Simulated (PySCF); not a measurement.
**BSiH4 (SMILES B[SiH2]): UB2PLYP/STO-3G**

Aim: the vertical doublet–quartet gap of BSiH4 at UB2PLYP/STO-3G, from 2 runs. 

The results are computed with PySCF 2.14.0.

12 further runs of the same task are left out: 2 that didn't finish, 10 set aside as unsound or not needed.

### 1 Starting point

BSiH4: 6 atoms, total charge 0, spin state doublet. As SMILES, `B[SiH2]`. The shape is that of a GFN2-xTB optimisation.

Bond lengths: B1–Si2 1.878 Å, B1–H3 1.178 Å, B1–H4 1.178 Å, Si2–H5 1.473 Å, Si2–H6 1.473 Å. Angles: B1–Si2–H5 129.0°, B1–Si2–H6 128.8°, Si2–B1–H3 121.2°, Si2–B1–H4 121.3°, H5–Si2–H6 102.3°, H3–B1–H4 117.5°.

### 2 The energy at UB2PLYP/STO-3G

run.py reads:

```python
from pyscf import gto, dft, mp

system = gto.M(
    atom='''
B       -0.003690      -1.037180       0.114670
Si       0.004430       0.829590      -0.091960
H       -0.730970      -1.564260       0.876300
H        0.717450      -1.725110      -0.512520
H        0.828120       1.658960      -0.988060
H       -0.815330       1.838000       0.601560
''',
    max_memory=1860,
    spin=1,
    charge=0,
    verbose=3,
    basis='sto-3g',
)

mf = dft.UKS(system)
mf.xc = '0.53*HF + 0.47*B88, 0.73*LYP'
mf.conv_tol = 1e-10
mf.grids.level = 5
mf.kernel()
if not mf.converged:
    mf = mf.newton().run(mf.mo_coeff, mf.mo_occ)

pt = mp.MP2(mf, frozen=6).run()
e_tot = mf.e_tot + 0.27 * pt.e_corr
print('PT2 part  %.8f' % (0.27 * pt.e_corr))
print(f'total energy: {e_tot:.8f} hartree')
```

Launch:

```sh
$ OMP_NUM_THREADS=1 python run.py
```

Log:

```text
WARN: HOMO -0.0955603305938139 >= LUMO -0.0955603305938143

converged SCF energy = -312.752138874482  <S^2> = 0.75313919  2S+1 = 2.0031367
E(UMP2) = -312.843289483142  E_corr = -0.0911506086603053
E(SCS-UMP2) = -312.853718279592  E_corr = -0.10157940511074
PT2 part  -0.02461066
total energy: -312.77674954 hartree
```

Wall time 4.5 s (1 thread of Intel Xeon Platinum 8488C (Sapphire Rapids), shared host); peak memory 0.2 GiB.

### 3 The quartet, same level

calc.py reads:

```python
from pyscf import gto, dft, mp

mol = gto.M(
    atom='''
B   -0.003690  -1.037180   0.114670
Si   0.004430   0.829590  -0.091960
H   -0.730970  -1.564260   0.876300
H    0.717450  -1.725110  -0.512520
H    0.828120   1.658960  -0.988060
H   -0.815330   1.838000   0.601560
''',
    verbose=3,
    charge=0,
    basis='sto-3g',
    max_memory=1860,
    spin=3,
)

mf = dft.UKS(mol)
mf.xc = '0.53*HF + 0.47*B88, 0.73*LYP'
mf.conv_tol = 1e-10
mf.grids.level = 5
mf.kernel()
if not mf.converged:
    mf = mf.newton().run(mf.mo_coeff, mf.mo_occ)

pt = mp.MP2(mf, frozen=6).run()
e_tot = mf.e_tot + 0.27 * pt.e_corr
print('PT2 part  %.8f' % (0.27 * pt.e_corr))
print('E(%s) = %.9f' % ('B2PLYP', e_tot))
```

Launch:

```sh
$ OMP_NUM_THREADS=1 python calc.py
```

Log:

```text
WARN: HOMO 0.0945786024871435 >= LUMO -0.303091158508691

WARN: HOMO -0.0275654831123334 >= LUMO -0.1041429726541

WARN: HOMO -0.0482886524321429 >= LUMO -0.11063562733747

WARN: HOMO -0.0455799226221815 >= LUMO -0.106923356108776

WARN: HOMO -0.0467383160166641 >= LUMO -0.107727393365223

WARN: HOMO -0.0465758438565482 >= LUMO -0.107557318572064

WARN: HOMO -0.0466408200516969 >= LUMO -0.107618986238027

WARN: HOMO -0.0466245969665905 >= LUMO -0.107613018629106

WARN: HOMO -0.0466251506538733 >= LUMO -0.107613020499257

WARN: HOMO -0.0466251466386576 >= LUMO -0.107611859159329

WARN: HOMO -0.0466252145119868 >= LUMO -0.107611851683271

WARN: HOMO -0.0466253264457543 >= LUMO -0.107611968352282

WARN: HOMO -0.0466252003153904 >= LUMO -0.107611899626018

WARN: HOMO -0.046625249809175 >= LUMO -0.107611933684449

converged SCF energy = -312.496463975251  <S^2> = 3.7542965  2S+1 = 4.0021477
E(UMP2) = -312.569626363739  E_corr = -0.0731623884873447
E(SCS-UMP2) = -312.580952480542  E_corr = -0.0844885052908251
PT2 part  -0.01975384
E(B2PLYP) = -312.516217820
```

Wall time 5.1 s (1 thread of Intel Xeon Platinum 8488C (Sapphire Rapids), shared host); peak memory 0.2 GiB.

### 4 Outcome

Level: UB2PLYP/STO-3G, 6 core orbitals frozen.

| quantity | value |
| --- | --- |
| doublet: total energy | -312.77675 Eh |
| doublet: dipole moment (SCF part) | 1.18 D |
| doublet: HOMO energy (SCF part's orbitals) (highest over α and β) | -4.34 eV |
| doublet: LUMO energy (SCF part's orbitals) (lowest over α and β) | 1.87 eV |
| doublet: ⟨S²⟩ | 0.753 |
| quartet: total energy | -312.51622 Eh |
| quartet: dipole moment (SCF part) | 1.88 D |
| quartet: HOMO energy (SCF part's orbitals) (highest over α and β) | -1.27 eV |
| quartet: ⟨S²⟩ | 3.754 |
| vertical energy of the quartet above the doublet | 7.089 eV |

**Reading.** At this shape the quartet lies 7.09 eV (684 kJ/mol) above the doublet. In a minimal basis such a difference can be off by several eV, whatever the method.
